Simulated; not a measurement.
A first try at vertical energies of changing the electron count of CH4AlN, SMILES N=[CH][AlH2], using the program through its Python package.

`ch4aln.xyz`
```text
7

N    -1.41990   -0.70040   -0.00890
C    -0.40080   -0.18780   -0.54440
Al    1.01830    0.47240    0.59980
H    -2.15940   -0.99110   -0.62080
H    -0.28050   -0.15260   -1.64010
H     0.88980    0.43180    2.20020
H     2.41370    1.05980   -0.03150
```

`ip_ch4aln.py`:
```python
import dft as az

BASIS = "def2-SVPD"
XC = "b3lyp"


def single_point(molecule, charge=0, unpaired=0):
    calc = molecule.basis(gaussian=BASIS).functional(XC)
    if charge:
        calc = calc.charge(charge)
    if unpaired:
        calc = calc.spin("collinear", total=unpaired)
    report = calc.run(threads=1).report
    if report["published_state_doubts"]:
        print("  doubts:", report["published_state_doubts"])
    return report["free_energy_ev"]


def main() -> None:
    molecule = az.Crystal.molecule_from_extxyz("ch4aln.xyz")

    parent = single_point(molecule, 0, 0)
    cation = single_point(molecule, 1, 1)
    print(f"E(N)   = {parent:.5f} eV")
    print(f"E(N-1) = {cation:.5f} eV  (1 unpaired)")
    print(f"vertical ionisation energy {cation - parent:.3f} eV")
    anion = single_point(molecule, -1, 1)
    print(f"E(N+1) = {anion:.5f} eV  (1 unpaired)")
    print(f"vertical electron affinity {parent - anion:.3f} eV" + ("" if anion < parent else " (unbound in this basis)"))
    print(f"fundamental gap IP - EA = {cation + anion - 2 * parent:.3f} eV")


if __name__ == "__main__":
    main()
```

`python ip_ch4aln.py` gives:
```text
Traceback (most recent call last):
  File "ip_ch4aln.py", line 34, in <module>
    main()
    ~~~~^^
  File "ip_ch4aln.py", line 22, in main
    parent = single_point(molecule, 0, 0)
  File "ip_ch4aln.py", line 8, in single_point
    calc = molecule.basis(gaussian=BASIS).functional(XC)
           ^^^^^^^^^^^^^^
AttributeError: 'Crystal' object has no attribute 'basis'
```

Why does it end like this?

The fault: settings are called on the crystal, without .calculation(). The correction:

```diff
--- before
+++ after
@@ -7,3 +7,3 @@
 def single_point(molecule, charge=0, unpaired=0):
-    calc = molecule.basis(gaussian=BASIS).functional(XC)
+    calc = molecule.calculation().basis(gaussian=BASIS).functional(XC)
     if charge:
```

With that change:

Output of `python ip_ch4aln.py`:
```text
E(N)   = -9184.41352 eV
E(N-1) = -9175.12307 eV  (1 unpaired)
vertical ionisation energy 9.290 eV
E(N+1) = -9184.83411 eV  (1 unpaired)
vertical electron affinity 0.421 eV
fundamental gap IP - EA = 8.870 eV
```

Total energies depend on the basis set; only differences at equal settings carry meaning. The geometry is a force-field or estimated start, not a minimum of this method, and the basis set is short of its limit. All parts are taken at fixed geometry, without zero-point energy. At an unrelaxed start these energies can be a whole eV from those at the minimum, and a small affinity can change sign. b3lyp holds the VWN-RPA fit, as in Gaussian; the form of ORCA and Turbomole is b3lyp5. Hardware and time: 14 s on 1 thread of Arm Neoverse V1 (shared host), peak memory 0.25 GiB.
